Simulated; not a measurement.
Born–Oppenheimer molecular dynamics of BH4NO (7 atoms, charge 0, multiplicity 1). It starts from a relaxed structure.

Computed with an electronic-structure code, RKS PBE0/def2-SVP.

```yaml
ensemble: NVE (velocity Verlet)
time_step: 0.5 fs
steps_asked: 100
starting_velocities_drawn_for: 1000 K
seed: 466035
```

Frames 0.5 fs apart, positions in Å, forces in eV/Å.

Velocities at 25 fs (Å/ps):

```
B 3.48 2.72 -0.56
N 0.18 -4.11 -2.42
H 9.48 19.71 -3.75
H -22.96 14.40 14.92
H -55.09 -11.21 0.87
O 1.29 -0.14 1.39
H 8.24 7.31 5.48
```

```xyz
7
Properties=species:S:1:pos:R:3:forces:R:3 time_fs=25 energy_less_start_eV=0.373 T=432
B -0.018 -0.038 0.066 1.11 -0.41 -1.35
N -0.013 0.006 1.469 3.37 0.62 -0.08
H -0.665 -0.466 1.988 -2.52 -1.25 1.69
H 0.911 -0.076 1.994 -1.66 0.48 -1.35
H 1.140 0.143 -0.439 -1.35 0.04 0.08
O -1.062 -0.361 -0.800 0.76 0.38 0.90
H -1.917 -0.584 -0.408 0.28 0.13 0.11
7
Properties=species:S:1:pos:R:3:forces:R:3 time_fs=25.5 energy_less_start_eV=0.335 T=490
B -0.017 -0.037 0.065 0.68 -0.51 -1.20
N -0.013 0.004 1.468 3.34 0.80 -0.31
H -0.664 -0.458 1.988 -2.79 -1.39 1.85
H 0.898 -0.068 2.000 -1.35 0.45 -1.26
H 1.111 0.138 -0.438 -0.86 0.14 -0.09
O -1.062 -0.361 -0.800 0.86 0.42 0.84
H -1.912 -0.580 -0.405 0.12 0.09 0.17
7
Properties=species:S:1:pos:R:3:forces:R:3 time_fs=26 energy_less_start_eV=0.279 T=574
B -0.015 -0.036 0.065 0.12 -0.63 -0.98
N -0.012 0.002 1.467 2.73 0.70 -0.34
H -0.669 -0.453 1.992 -2.64 -1.23 1.68
H 0.881 -0.059 2.003 -0.88 0.42 -1.06
H 1.079 0.132 -0.438 -0.25 0.25 -0.31
O -1.061 -0.361 -0.799 0.96 0.45 0.78
H -1.907 -0.576 -0.402 -0.04 0.04 0.23
7
Properties=species:S:1:pos:R:3:forces:R:3 time_fs=26.5 energy_less_start_eV=0.227 T=651
B -0.013 -0.035 0.064 -0.53 -0.75 -0.70
N -0.011 0.001 1.466 1.62 0.38 -0.20
H -0.680 -0.451 2.001 -2.11 -0.85 1.21
H 0.863 -0.050 2.003 -0.27 0.37 -0.74
H 1.048 0.128 -0.438 0.45 0.37 -0.58
O -1.060 -0.360 -0.798 1.03 0.48 0.72
H -1.903 -0.572 -0.398 -0.19 0.00 0.29
7
Properties=species:S:1:pos:R:3:forces:R:3 time_fs=27 energy_less_start_eV=0.210 T=677
B -0.011 -0.034 0.062 -1.24 -0.88 -0.36
N -0.009 -0.001 1.464 0.19 -0.06 -0.02
H -0.696 -0.451 2.013 -1.36 -0.35 0.59
H 0.843 -0.039 2.002 0.44 0.33 -0.31
H 1.017 0.124 -0.440 1.21 0.50 -0.89
O -1.059 -0.360 -0.797 1.06 0.49 0.66
H -1.899 -0.568 -0.393 -0.30 -0.03 0.33
7
Properties=species:S:1:pos:R:3:forces:R:3 time_fs=27.5 energy_less_start_eV=0.241 T=630
B -0.009 -0.033 0.061 -1.94 -1.01 0.00
N -0.007 -0.003 1.463 -1.33 -0.50 0.12
H -0.716 -0.452 2.025 -0.55 0.15 -0.06
H 0.825 -0.027 2.000 1.20 0.30 0.17
H 0.989 0.121 -0.444 1.96 0.63 -1.20
O -1.058 -0.360 -0.795 1.02 0.48 0.63
H -1.895 -0.564 -0.388 -0.36 -0.05 0.34
7
Properties=species:S:1:pos:R:3:forces:R:3 time_fs=28 energy_less_start_eV=0.309 T=528
B -0.008 -0.033 0.060 -2.50 -1.10 0.32
N -0.006 -0.004 1.462 -2.70 -0.89 0.20
H -0.737 -0.452 2.038 0.20 0.56 -0.64
H 0.809 -0.015 1.998 1.88 0.29 0.64
H 0.966 0.120 -0.451 2.58 0.74 -1.46
O -1.056 -0.360 -0.794 0.90 0.45 0.62
H -1.892 -0.560 -0.382 -0.36 -0.05 0.32
7
Properties=species:S:1:pos:R:3:forces:R:3 time_fs=28.5 energy_less_start_eV=0.380 T=423
B -0.007 -0.033 0.059 -2.82 -1.15 0.55
N -0.004 -0.006 1.460 -3.71 -1.18 0.28
H -0.757 -0.451 2.049 0.81 0.87 -1.09
H 0.798 -0.002 1.998 2.33 0.30 0.98
H 0.949 0.121 -0.461 2.97 0.81 -1.61
O -1.055 -0.359 -0.793 0.72 0.41 0.63
H -1.891 -0.556 -0.375 -0.30 -0.04 0.27
7
Properties=species:S:1:pos:R:3:forces:R:3 time_fs=29 energy_less_start_eV=0.415 T=370
B -0.007 -0.033 0.058 -2.81 -1.15 0.62
N -0.004 -0.009 1.459 -4.23 -1.38 0.43
H -0.776 -0.448 2.058 1.27 1.06 -1.41
H 0.793 0.011 2.000 2.44 0.31 1.11
H 0.939 0.124 -0.475 3.06 0.83 -1.61
O -1.053 -0.359 -0.791 0.47 0.34 0.65
H -1.890 -0.552 -0.367 -0.19 -0.02 0.20
7
Properties=species:S:1:pos:R:3:forces:R:3 time_fs=29.5 energy_less_start_eV=0.396 T=398
B -0.008 -0.033 0.057 -2.48 -1.07 0.51
N -0.004 -0.011 1.458 -4.23 -1.46 0.73
H -0.791 -0.442 2.063 1.58 1.16 -1.59
H 0.793 0.026 2.004 2.17 0.31 0.99
H 0.936 0.128 -0.493 2.83 0.80 -1.42
O -1.051 -0.358 -0.790 0.18 0.27 0.68
H -1.889 -0.548 -0.359 -0.05 0.00 0.11
7
Properties=species:S:1:pos:R:3:forces:R:3 time_fs=30 energy_less_start_eV=0.333 T=494
B -0.009 -0.033 0.057 -1.89 -0.94 0.26
N -0.005 -0.013 1.457 -3.77 -1.43 1.12
H -0.803 -0.434 2.065 1.74 1.17 -1.65
H 0.799 0.041 2.011 1.60 0.28 0.65
H 0.941 0.135 -0.515 2.35 0.71 -1.09
O -1.049 -0.358 -0.788 -0.12 0.19 0.71
H -1.889 -0.545 -0.351 0.09 0.02 0.01
7
Properties=species:S:1:pos:R:3:forces:R:3 time_fs=30.5 energy_less_start_eV=0.251 T=617
B -0.010 -0.034 0.056 -1.13 -0.77 -0.08
N -0.007 -0.016 1.456 -3.01 -1.30 1.53
H -0.810 -0.423 2.062 1.76 1.10 -1.60
H 0.808 0.057 2.020 0.85 0.22 0.18
H 0.951 0.143 -0.539 1.73 0.59 -0.65
O -1.048 -0.357 -0.786 -0.41 0.11 0.72
H -1.888 -0.541 -0.343 0.21 0.04 -0.09
```

Of the whole run (50 fs, mean temperature of the second half 535 K): The conserved energy stayed within 1.3 meV per atom of its start (net change 0.64 meV per atom), so the integration is sound. A run of 0.05 ps of so small a system gives no equilibrium averages.

The run took 2.2 min on 1 thread of Arm Neoverse V1, on a shared host, peak memory 0.1 GiB.
